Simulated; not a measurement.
We consider CdCl₂ (R-3m, No. 166), described by HSE06+SOC (plane waves, PAW).

Input:

Input:
```yaml
crystal:
  lattice:
    - [1.925, 1.111399, 5.82]
    - [-1.925, 1.111399, 5.82]
    - [0.0, -2.222799, 5.82]
  atoms:
    - { symbol: Cd, position: [0.0, 0.0, 0.0] }
    - { symbol: Cl, position: [0.25, 0.25, 0.25] }
    - { symbol: Cl, position: [0.75, 0.75, 0.75] }
basis:
  ecutwfc: 460
  ecutrho_ratio: 4
  xc_grid: 2
kpoints:
  mp_grid: { grid: [8, 8, 8] }
hamiltonian:
  xc: hse06
  dispersion: none
  pseudopotentials: { kind: paw }
scf:
  occupations: { method: fermi_dirac, width: 0.01 }
  convergence: { dr2_threshold: 0.0000000003 }
output:
  forces: true
  stress: true
  eigenvalues: true
magnetization:
  noncollinear: true
  spin_orbit: true
```

How many irreducible k-points, plane waves at Γ does the program set up, and what pressure does the run end with?

65 irreducible k-points, 1677 plane waves at Γ; P = 0.23 GPa, so the cell is compressed on average and its volume would grow at this level.

Excerpt of the program's output:

```
WARN output.stress: scf.exx.energy_threshold = 1e-6 eV is looser than the 3e-8 eV advised for a stress under a hybrid functional (1e-8 eV for each atom of the …
Crystal: 3 atoms, lattice volume = 74.709 Å³
Basis set: ecut = 460 eV, 1677 PW (Γ), FFT grids on a1−a3, a2−a3, a3, exchange–correlation on 54×54×90 points (8 copies of the dense FFT grid, shifted against one another)
Bands: 42, of which v1, the nominal top of the filled ones, is band 34 counted from 1 (33 counted from 0)
Symmetry: 12 space group operations + 12 with time reversal
k-points: 65 of 512
Initial density: superposition of atomic densities (chi_scale 0.1, normalization cell, long waves kept (reshape's long-wave potential 0.19 eV rms))
Crystal: 3 atoms, lattice volume = 74.709 Å³
Initial density: handed on by an earlier stage of this run
Crystal: 3 atoms, lattice volume = 74.709 Å³
SCF 3 converged in 5 iterations: F = -10420.945251 eV  dr2 = 2.16e-10
Free energy (F): -10420.945252 eV
Internal energy: -10420.945252 eV  (E = F + TS)
E sigma→0 (E₀):  -10420.945252 eV
Fermi energy:    5.386681 eV
--- Stress (GPa, compression-positive) ---
        0.308950       0.000000       0.000000
        0.000000       0.308950       0.000000
        0.000000       0.000000       0.086731
  P = ⅓ Tr σ = 0.2349 GPa (2.349 kbar)
```

The PAW data were made under PBE.

Note: cell and atoms aren't relaxed at this level (pressure 0.2 GPa).
